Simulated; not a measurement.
**Gadolinium, hcp under r²SCAN: how the plane-wave cutoff moves the result**

Aim: find which plane-wave cutoff is enough for energy and pressure and moments. The geometry was relaxed under r²SCAN beforehand and stays fixed; 9 values are run, from 150 to 800 eV. Wanted are the values from which on the energy stays within 10 and 1 meV/atom, and the pressure within 0.5 GPa, of the last run. Within the series other settings stay, but some runs also write fields, which adds to their time. The moments start as that relaxation left them.

Program: an electronic-structure code. Level of theory: DFT r²SCAN, plane waves with PAW, scalar-relativistic. These are calculated values, not measurements.

### Step 1. The system as given

It takes space group P6_3/mmc (No. 194, hexagonal). Conventional cell: a = 3.640 Å, b = 3.640 Å, c = 5.911 Å, α = 90.00°, β = 90.00°, γ = 120.00°. Around Gd (site symmetry -6m2) lie 12 Gd at 3.63 to 3.64 Å.

Structure file:

```cif
data_structure
_symmetry_space_group_name_H-M 'P6_3/mmc'
_symmetry_Int_Tables_number 194
_cell_length_a 3.6395
_cell_length_b 3.6395
_cell_length_c 5.9110
_cell_angle_alpha 90.000
_cell_angle_beta 90.000
_cell_angle_gamma 120.000
_cell_volume 67.81
loop_
_atom_site_label
_atom_site_type_symbol
_atom_site_symmetry_multiplicity
_atom_site_Wyckoff_symbol
_atom_site_fract_x
_atom_site_fract_y
_atom_site_fract_z
_atom_site_occupancy
Gd1 Gd 2 c 0.33333 0.66667 0.25000 1
```

Starting moments (μB): +7.59 ×2.

### Step 2. A run at the usual settings, for scale

input.yaml

```yaml
crystal:
  lattice:
    - [3.6395052102, 0.0, 0.0]
    - [-1.8197526051, 3.1519039692, 0.0]
    - [0.0, 0.0, 5.9110370954]
  atoms:
    - { symbol: Gd, position: [0.3333333333, 0.6666666667, 0.25], spin: 7.588 }
    - { symbol: Gd, position: [0.6666666667, 0.3333333333, 0.75], spin: 7.588 }
hamiltonian:
  xc: r2scan
  pseudopotentials:
    kind: paw
    paw:
      Gd: "pseudopotentials/Gd.paw"
basis:
  ecutwfc: 500
  fft_grid_basis: typed
kpoints:
  mp_grid: { grid: [13, 13, 7], shift: [0, 0, 0] }
magnetization:
  spin_polarized: true
scf:
  occupations: { method: fermi_dirac, width: 0.05 }
  lower_state_search: "off"
output:
  stress: true
```

On the command line:

```bash
$ dft run input.yaml --threads 2 --pin off --max-ram 5120MiB --backend cpu --events-out ev --progress --plain --runs-dir out
```

Log, cut to the lines that bear on the results:

```text
Warning: RAYON_NUM_THREADS=2 ignored (pool sized by the plan → 2); use --threads N
[...]
Pseudopotentials: kind: paw
Pseudopotential: Gd, paw, valence charge 18, recommended cutoff 500 eV (meta_gga), <dir>
Functional definition: r2SCAN
[...]
Crystal: 2 atoms, lattice volume = 67.808 Å³
Basis set: ecut = 500 eV, 1761 PW (Γ), exchange–correlation on 108×108×180 points (64 copies of the dense FFT grid, shifted against one another)
Bands: 31, of which v1, the nominal top of the filled ones, is band 18 counted from 1 (17 counted from 0)
Symmetry: 24 space group operations
Space group: P63/mmc (ITA 194), of the structure as read, at distance tolerance 4.1e-5 Å
Magnetic group: BNS 194.263 (UNI 1493), of the structure as read, at distance tolerance 4.1e-5 Å
k-points: 84 of 1183
[...]
Starting moments: Σ|m| = 15.176 μB on 2 of 2 sites
[...]
SCF iter   1: F=-18689.362345 eV  HF=-18683.433715 eV  |F-HF|=5.93e0  |Δ(HF+E_count)|=         —  Δρ=2.79e-1 (↑2.13e-1 ↓2.79e-1)  dr2=2.58e0  dr2_τ=7.75e-1  dr2_m=3.75e1  M=16.727 μB ∫|m|=16.727 μB  β_m=1.00  ethr=3.10e-3  ⟨swp⟩=5.1  Hψ=18692  notcnv=0
[...]
spin=Collinear: Kerker preconditioning applied to the charge; magnetization (m = ρ↑ − ρ↓) channel mixes plain (no charge-response kernel on spin).
[...]
spin-set hold released at iteration 6 (site moments contracting): the magnetisation degrees of freedom join the quasi-Newton model from the next iteration; the mixer history was flushed
[...]
SCF iter  21: F=-18692.479320 eV  HF=-18692.479319 eV  |F-HF|=7.64e-8  |Δ(HF+E_count)|=   3.76e-8  Δρ=6.89e-7 (↑3.52e-7 ↓6.89e-7)  dr2=4.46e-10  dr2_τ=6.03e-11  dr2_m=8.18e-11  M=15.868 μB ∫|m|=15.950 μB  ethr=4.27e-12  ⟨swp⟩=3.0  Hψ=11863  notcnv=0
[...]
this state was not tested for a lower state beside it, because the mixer in use, unlike msr1, does not test its closes by its own steps (another_mixer; see scf.mixing.algorithm and scf.lower_state_search)
SCF converged after 21 iterations
Magnetization: 15.8675 μB (25.9338 up, 10.0662 down)
Absolute magnetization: 15.9505 μB (∫|ρ↑−ρ↓|, with the PAW one-centre terms)
Spin contamination: 0.0792 ħ² per cell (⟨S²⟩ above its minimum at these occupations)
Per-site moments (μB) at R_I (Å): [(7.5877524759809205, 1.4958698463982603), (7.587752475980923, 1.4958698463982603)]
Free energy (F): -18692.479320 eV
[...]
E sigma→0 (E₀):  -18692.473988 eV
Entropy (-TS):   -0.010664 eV (-5.332 meV/atom)
Fermi energy:    12.066888 eV
[...]
--- Stress (GPa, compression-positive) ---
        0.013646       0.000000      -0.000000
        0.000000       0.013646       0.000000
       -0.000000      -0.000000      -0.036437
  P = ⅓ Tr σ = -0.0030 GPa (-0.030 kbar)
```

Run time: 43 s. Hardware: 2 threads of Arm Neoverse V2, shared host; peak memory 0.7 GiB.

### Step 3. Run at 150 eV

The run at 150 eV.

Changes to input.yaml since step 2:

```diff
@@ -15,6 +15,6 @@
 basis:
-  ecutwfc: 500
+  ecutwfc: 150
   fft_grid_basis: typed
 kpoints:
-  mp_grid: { grid: [13, 13, 7], shift: [0, 0, 0] }
+  mp_grid: { grid: [10, 10, 6], shift: [0, 0, 0] }
 magnetization:
```

On the command line:

```bash
$ dft run input.yaml --threads 2 --pin off --max-ram 5120MiB --backend cpu --events-out ev --progress --plain --runs-dir out
```

Log, cut to the lines that bear on the results:

```text
Warning: basis.ecutwfc = 150 eV is below the records' recommended 500 eV, and the density's cutoff is lower with it unless basis.ecutrho_ratio is high enough to keep the records' density cutoff: compare with a run at a higher cutoff
Warning: RAYON_NUM_THREADS=2 ignored (pool sized by the plan → 2); use --threads N
[...]
Pseudopotentials: kind: paw
Pseudopotential: Gd, paw, valence charge 18, recommended cutoff 500 eV (meta_gga), <dir>
Functional definition: r2SCAN
[...]
Crystal: 2 atoms, lattice volume = 67.808 Å³
Basis set: ecut = 150 eV, 287 PW (Γ), exchange–correlation on 60×60×96 points (64 copies of the dense FFT grid, shifted against one another)
Bands: 31, of which v1, the nominal top of the filled ones, is band 18 counted from 1 (17 counted from 0)
Symmetry: 24 space group operations
Space group: P63/mmc (ITA 194), of the structure as read, at distance tolerance 4.1e-5 Å
Magnetic group: BNS 194.263 (UNI 1493), of the structure as read, at distance tolerance 4.1e-5 Å
k-points: 56 of 600
[...]
SCF iter  58: F=-18583.638004 eV  HF=-18583.638004 eV  |F-HF|=1.73e-7  |Δ(HF+E_count)|=   1.27e-5  Δρ=7.75e-6 (↑2.91e-6 ↓7.75e-6)  dr2=1.53e-8  dr2_τ=3.39e-10  dr2_m=5.83e-9  M=12.273 μB ∫|m|=12.273 μB  ethr=2.50e-10  ⟨swp⟩=4.0  Hψ=9804  notcnv=0
[...]
this state was not tested for a lower state beside it, because the mixer in use, unlike msr1, does not test its closes by its own steps (another_mixer; see scf.mixing.algorithm and scf.lower_state_search)
SCF converged after 58 iterations
Magnetization: 12.2729 μB (24.1364 up, 11.8636 down)
Absolute magnetization: 12.2729 μB (∫|ρ↑−ρ↓|, with the PAW one-centre terms)
Spin contamination: 0.0266 ħ² per cell (⟨S²⟩ above its minimum at these occupations)
Per-site moments (μB) at R_I (Å): [(5.8772440918452595, 1.4958698463982603), (5.877244091845261, 1.4958698463982603)]
Free energy (F): -18583.638004 eV
[...]
E sigma→0 (E₀):  -18583.613250 eV
Entropy (-TS):   -0.049508 eV (-24.754 meV/atom)
Fermi energy:    11.546820 eV
[...]
--- Stress (GPa, compression-positive) ---
       23.093784       0.000000      -0.000000
        0.000000      23.093784       0.000000
       -0.000000       0.000000      24.299976
  P = ⅓ Tr σ = 23.4958 GPa (234.958 kbar)
```

Wall time 15 s (2 threads of Arm Neoverse V2, shared host); peak memory 0.32 GiB.

### Step 4. Run at 200 eV

The run at 200 eV.

Changes to input.yaml since step 3:

```diff
@@ -15,3 +15,3 @@
 basis:
-  ecutwfc: 150
+  ecutwfc: 200
   fft_grid_basis: typed
```

On the command line:

```bash
$ dft run input.yaml --threads 2 --pin off --max-ram 5120MiB --backend cpu --events-out ev --progress --plain --runs-dir out
```

Log, cut to the lines that bear on the results:

```text
Warning: basis.ecutwfc = 200 eV is below the records' recommended 500 eV, and the density's cutoff is lower with it unless basis.ecutrho_ratio is high enough to keep the records' density cutoff: compare with a run at a higher cutoff
Warning: RAYON_NUM_THREADS=2 ignored (pool sized by the plan → 2); use --threads N
[...]
Pseudopotentials: kind: paw
Pseudopotential: Gd, paw, valence charge 18, recommended cutoff 500 eV (meta_gga), <dir>
Functional definition: r2SCAN
[...]
Crystal: 2 atoms, lattice volume = 67.808 Å³
Basis set: ecut = 200 eV, 415 PW (Γ), exchange–correlation on 72×72×120 points (64 copies of the dense FFT grid, shifted against one another)
Bands: 31, of which v1, the nominal top of the filled ones, is band 18 counted from 1 (17 counted from 0)
Symmetry: 24 space group operations
Space group: P63/mmc (ITA 194), of the structure as read, at distance tolerance 4.1e-5 Å
Magnetic group: BNS 194.263 (UNI 1493), of the structure as read, at distance tolerance 4.1e-5 Å
k-points: 56 of 600
[...]
SCF iter  35: F=-18667.261243 eV  HF=-18667.261243 eV  |F-HF|=1.80e-8  |Δ(HF+E_count)|=   1.25e-7  Δρ=7.14e-6 (↑2.43e-6 ↓7.14e-6)  dr2=3.23e-8  dr2_τ=2.10e-10  dr2_m=7.09e-9  M=14.030 μB ∫|m|=14.546 μB  ethr=2.78e-10  ⟨swp⟩=1.7  Hψ=9328  notcnv=0
[...]
this state was not tested for a lower state beside it, because the mixer in use, unlike msr1, does not test its closes by its own steps (another_mixer; see scf.mixing.algorithm and scf.lower_state_search)
SCF converged after 35 iterations
Magnetization: 14.0298 μB (25.0149 up, 10.9851 down)
Absolute magnetization: 14.5457 μB (∫|ρ↑−ρ↓|, with the PAW one-centre terms)
Spin contamination: 0.3344 ħ² per cell (⟨S²⟩ above its minimum at these occupations)
Per-site moments (μB) at R_I (Å): [(6.80494362753522, 1.4958698463982603), (6.804943627535219, 1.4958698463982603)]
Free energy (F): -18667.261243 eV
[...]
E sigma→0 (E₀):  -18667.230071 eV
Entropy (-TS):   -0.062344 eV (-31.172 meV/atom)
Fermi energy:    11.554669 eV
[...]
--- Stress (GPa, compression-positive) ---
        4.202750      -0.000000      -0.000000
        0.000000       4.202750      -0.000000
       -0.000000      -0.000000       6.469124
  P = ⅓ Tr σ = 4.9582 GPa (49.582 kbar)
```

Wall time 13 s (2 threads of Arm Neoverse V2, shared host); peak memory 0.36 GiB.

### Step 5. Run at 250 eV

The run at 250 eV.

Changes to input.yaml since step 4:

```diff
@@ -15,3 +15,3 @@
 basis:
-  ecutwfc: 200
+  ecutwfc: 250
   fft_grid_basis: typed
```

On the command line:

```bash
$ dft run input.yaml --threads 2 --pin off --max-ram 5120MiB --backend cpu --events-out ev --progress --plain --runs-dir out
```

Log, cut to the lines that bear on the results:

```text
Warning: basis.ecutwfc = 250 eV is below the records' recommended 500 eV, and the density's cutoff is lower with it unless basis.ecutrho_ratio is high enough to keep the records' density cutoff: compare with a run at a higher cutoff
Warning: RAYON_NUM_THREADS=2 ignored (pool sized by the plan → 2); use --threads N
[...]
Pseudopotentials: kind: paw
Pseudopotential: Gd, paw, valence charge 18, recommended cutoff 500 eV (meta_gga), <dir>
Functional definition: r2SCAN
[...]
Crystal: 2 atoms, lattice volume = 67.808 Å³
Basis set: ecut = 250 eV, 603 PW (Γ), exchange–correlation on 80×80×128 points (64 copies of the dense FFT grid, shifted against one another)
Bands: 31, of which v1, the nominal top of the filled ones, is band 18 counted from 1 (17 counted from 0)
Symmetry: 24 space group operations
Space group: P63/mmc (ITA 194), of the structure as read, at distance tolerance 4.1e-5 Å
Magnetic group: BNS 194.263 (UNI 1493), of the structure as read, at distance tolerance 4.1e-5 Å
k-points: 56 of 600
[...]
SCF iter  23: F=-18687.271314 eV  HF=-18687.271314 eV  |F-HF|=1.74e-8  |Δ(HF+E_count)|=   1.56e-7  Δρ=3.57e-6 (↑2.73e-6 ↓3.57e-6)  dr2=1.04e-8  dr2_τ=4.51e-10  dr2_m=1.90e-9  M=15.706 μB ∫|m|=15.800 μB  ethr=1.65e-10  ⟨swp⟩=3.8  Hψ=8867  notcnv=0
[...]
this state was not tested for a lower state beside it, because the mixer in use, unlike msr1, does not test its closes by its own steps (another_mixer; see scf.mixing.algorithm and scf.lower_state_search)
SCF converged after 23 iterations
Magnetization: 15.7056 μB (25.8528 up, 10.1472 down)
Absolute magnetization: 15.7999 μB (∫|ρ↑−ρ↓|, with the PAW one-centre terms)
Spin contamination: 0.0945 ħ² per cell (⟨S²⟩ above its minimum at these occupations)
Per-site moments (μB) at R_I (Å): [(7.501418457936013, 1.4958698463982603), (7.501418457936016, 1.4958698463982603)]
Free energy (F): -18687.271314 eV
[...]
E sigma→0 (E₀):  -18687.259517 eV
Entropy (-TS):   -0.023594 eV (-11.797 meV/atom)
Fermi energy:    11.922680 eV
[...]
--- Stress (GPa, compression-positive) ---
        1.286507       0.000000      -0.000000
        0.000000       1.286507       0.000000
       -0.000000       0.000000       0.989991
  P = ⅓ Tr σ = 1.1877 GPa (11.877 kbar)
```

Wall time 12 s (2 threads of Arm Neoverse V2, shared host); peak memory 0.4 GiB.

### Step 6. Run at 300 eV

The run at 300 eV.

Changes to input.yaml since step 5:

```diff
@@ -15,3 +15,3 @@
 basis:
-  ecutwfc: 250
+  ecutwfc: 300
   fft_grid_basis: typed
```

On the command line:

```bash
$ dft run input.yaml --threads 2 --pin off --max-ram 5120MiB --backend cpu --events-out ev --progress --plain --runs-dir out
```

Log, cut to the lines that bear on the results:

```text
Warning: basis.ecutwfc = 300 eV is below the records' recommended 500 eV, and the density's cutoff is lower with it unless basis.ecutrho_ratio is high enough to keep the records' density cutoff: compare with a run at a higher cutoff
Warning: RAYON_NUM_THREADS=2 ignored (pool sized by the plan → 2); use --threads N
[...]
Pseudopotentials: kind: paw
Pseudopotential: Gd, paw, valence charge 18, recommended cutoff 500 eV (meta_gga), <dir>
Functional definition: r2SCAN
[...]
Crystal: 2 atoms, lattice volume = 67.808 Å³
Basis set: ecut = 300 eV, 785 PW (Γ), exchange–correlation on 96×96×144 points (64 copies of the dense FFT grid, shifted against one another)
Bands: 31, of which v1, the nominal top of the filled ones, is band 18 counted from 1 (17 counted from 0)
Symmetry: 24 space group operations
Space group: P63/mmc (ITA 194), of the structure as read, at distance tolerance 4.1e-5 Å
Magnetic group: BNS 194.263 (UNI 1493), of the structure as read, at distance tolerance 4.1e-5 Å
k-points: 56 of 600
[...]
SCF iter  20: F=-18691.834450 eV  HF=-18691.834450 eV  |F-HF|=1.95e-8  |Δ(HF+E_count)|=   6.93e-8  Δρ=9.38e-7 (↑6.33e-7 ↓9.38e-7)  dr2=9.73e-10  dr2_τ=4.79e-11  dr2_m=6.96e-11  M=15.866 μB ∫|m|=15.955 μB  ethr=5.65e-12  ⟨swp⟩=3.6  Hψ=8054  notcnv=0
[...]
this state was not tested for a lower state beside it, because the mixer in use, unlike msr1, does not test its closes by its own steps (another_mixer; see scf.mixing.algorithm and scf.lower_state_search)
SCF converged after 20 iterations
Magnetization: 15.8665 μB (25.9332 up, 10.0668 down)
Absolute magnetization: 15.9549 μB (∫|ρ↑−ρ↓|, with the PAW one-centre terms)
Spin contamination: 0.0823 ħ² per cell (⟨S²⟩ above its minimum at these occupations)
Per-site moments (μB) at R_I (Å): [(7.586722732873114, 1.4958698463982603), (7.586722732873116, 1.4958698463982603)]
Free energy (F): -18691.834450 eV
[...]
E sigma→0 (E₀):  -18691.829417 eV
Entropy (-TS):   -0.010066 eV (-5.033 meV/atom)
Fermi energy:    12.088967 eV
[...]
--- Stress (GPa, compression-positive) ---
        0.333577      -0.000000      -0.000000
       -0.000000       0.333577       0.000000
       -0.000000       0.000000       0.277271
  P = ⅓ Tr σ = 0.3148 GPa (3.148 kbar)
```

Run time: 15 s. Hardware: 2 threads of Arm Neoverse V2, shared host; peak memory 0.47 GiB.

### Step 7. Run at 350 eV

The run at 350 eV.

Changes to input.yaml since step 6:

```diff
@@ -15,3 +15,3 @@
 basis:
-  ecutwfc: 300
+  ecutwfc: 350
   fft_grid_basis: typed
@@ -26 +26,5 @@
   stress: true
+  write_density: true
+  write_potential: true
+  elf: true
+  volumetric_format: npy
```

On the command line:

```bash
$ dft run input.yaml --threads 2 --pin off --max-ram 5120MiB --backend cpu --events-out ev --progress --plain --runs-dir out
```

Log, cut to the lines that bear on the results:

```text
Warning: basis.ecutwfc = 350 eV is below the records' recommended 500 eV, and the density's cutoff is lower with it unless basis.ecutrho_ratio is high enough to keep the records' density cutoff: compare with a run at a higher cutoff
Warning: RAYON_NUM_THREADS=2 ignored (pool sized by the plan → 2); use --threads N
[...]
Pseudopotentials: kind: paw
Pseudopotential: Gd, paw, valence charge 18, recommended cutoff 500 eV (meta_gga), <dir>
Functional definition: r2SCAN
[...]
Crystal: 2 atoms, lattice volume = 67.808 Å³
Basis set: ecut = 350 eV, 1015 PW (Γ), exchange–correlation on 96×96×160 points (64 copies of the dense FFT grid, shifted against one another)
Bands: 31, of which v1, the nominal top of the filled ones, is band 18 counted from 1 (17 counted from 0)
Symmetry: 24 space group operations
Space group: P63/mmc (ITA 194), of the structure as read, at distance tolerance 4.1e-5 Å
Magnetic group: BNS 194.263 (UNI 1493), of the structure as read, at distance tolerance 4.1e-5 Å
k-points: 56 of 600
[...]
this state was not tested for a lower state beside it, because the mixer in use, unlike msr1, does not test its closes by its own steps (another_mixer; see scf.mixing.algorithm and scf.lower_state_search)
SCF converged after 17 iterations
Magnetization: 15.8785 μB (25.9392 up, 10.0608 down)
Absolute magnetization: 15.9614 μB (∫|ρ↑−ρ↓|, with the PAW one-centre terms)
Spin contamination: 0.0794 ħ² per cell (⟨S²⟩ above its minimum at these occupations)
Per-site moments (μB) at R_I (Å): [(7.590634244650553, 1.4958698463982603), (7.590634244650553, 1.4958698463982603)]
Free energy (F): -18692.411848 eV
[...]
E sigma→0 (E₀):  -18692.406951 eV
Entropy (-TS):   -0.009794 eV (-4.897 meV/atom)
Fermi energy:    12.102154 eV
[...]
--- Stress (GPa, compression-positive) ---
        0.095723      -0.000000      -0.000000
       -0.000000       0.095723      -0.000000
       -0.000000      -0.000000       0.099530
  P = ⅓ Tr σ = 0.0970 GPa (0.970 kbar)
--- Band table (eV; the first three rows and the last of 112) ---
[...]
```

Run time: 18 s. Hardware: 2 threads of Arm Neoverse V2, shared host; peak memory 0.51 GiB.

### Step 8. Run at 420 eV

The run at 420 eV.

Changes to input.yaml since step 7:

```diff
@@ -15,3 +15,3 @@
 basis:
-  ecutwfc: 350
+  ecutwfc: 420
   fft_grid_basis: typed
@@ -26,5 +26 @@
   stress: true
-  write_density: true
-  write_potential: true
-  elf: true
-  volumetric_format: npy
```

On the command line:

```bash
$ dft run input.yaml --threads 2 --pin off --max-ram 5120MiB --backend cpu --events-out ev --progress --plain --runs-dir out
```

Log, cut to the lines that bear on the results:

```text
Warning: basis.ecutwfc = 420 eV is below the records' recommended 500 eV, and the density's cutoff is lower with it unless basis.ecutrho_ratio is high enough to keep the records' density cutoff: compare with a run at a higher cutoff
Warning: RAYON_NUM_THREADS=2 ignored (pool sized by the plan → 2); use --threads N
[...]
Pseudopotentials: kind: paw
Pseudopotential: Gd, paw, valence charge 18, recommended cutoff 500 eV (meta_gga), <dir>
Functional definition: r2SCAN
[...]
Crystal: 2 atoms, lattice volume = 67.808 Å³
Basis set: ecut = 420 eV, 1315 PW (Γ), exchange–correlation on 100×100×160 points (64 copies of the dense FFT grid, shifted against one another)
Bands: 31, of which v1, the nominal top of the filled ones, is band 18 counted from 1 (17 counted from 0)
Symmetry: 24 space group operations
Space group: P63/mmc (ITA 194), of the structure as read, at distance tolerance 4.1e-5 Å
Magnetic group: BNS 194.263 (UNI 1493), of the structure as read, at distance tolerance 4.1e-5 Å
k-points: 56 of 600
[...]
SCF iter  21: F=-18692.471262 eV  HF=-18692.471262 eV  |F-HF|=6.07e-8  |Δ(HF+E_count)|=   1.66e-7  Δρ=5.63e-7 (↑3.85e-7 ↓5.63e-7)  dr2=3.16e-10  dr2_τ=5.61e-11  dr2_m=8.71e-11  M=15.879 μB ∫|m|=15.962 μB  ethr=3.78e-12  ⟨swp⟩=3.8  Hψ=8256  notcnv=0
[...]
this state was not tested for a lower state beside it, because the mixer in use, unlike msr1, does not test its closes by its own steps (another_mixer; see scf.mixing.algorithm and scf.lower_state_search)
SCF converged after 21 iterations
Magnetization: 15.8793 μB (25.9397 up, 10.0603 down)
Absolute magnetization: 15.9619 μB (∫|ρ↑−ρ↓|, with the PAW one-centre terms)
Spin contamination: 0.0794 ħ² per cell (⟨S²⟩ above its minimum at these occupations)
Per-site moments (μB) at R_I (Å): [(7.590827457886971, 1.4958698463982603), (7.59082745788697, 1.4958698463982603)]
Free energy (F): -18692.471262 eV
[...]
E sigma→0 (E₀):  -18692.466377 eV
Entropy (-TS):   -0.009772 eV (-4.886 meV/atom)
Fermi energy:    12.102696 eV
[...]
--- Stress (GPa, compression-positive) ---
        0.018865      -0.000000      -0.000000
        0.000000       0.018865       0.000000
       -0.000000      -0.000000       0.022857
  P = ⅓ Tr σ = 0.0202 GPa (0.202 kbar)
```

Run time: 25 s. Hardware: 2 threads of Arm Neoverse V2, shared host; peak memory 0.55 GiB.

(Continued in part 2 of 2.)
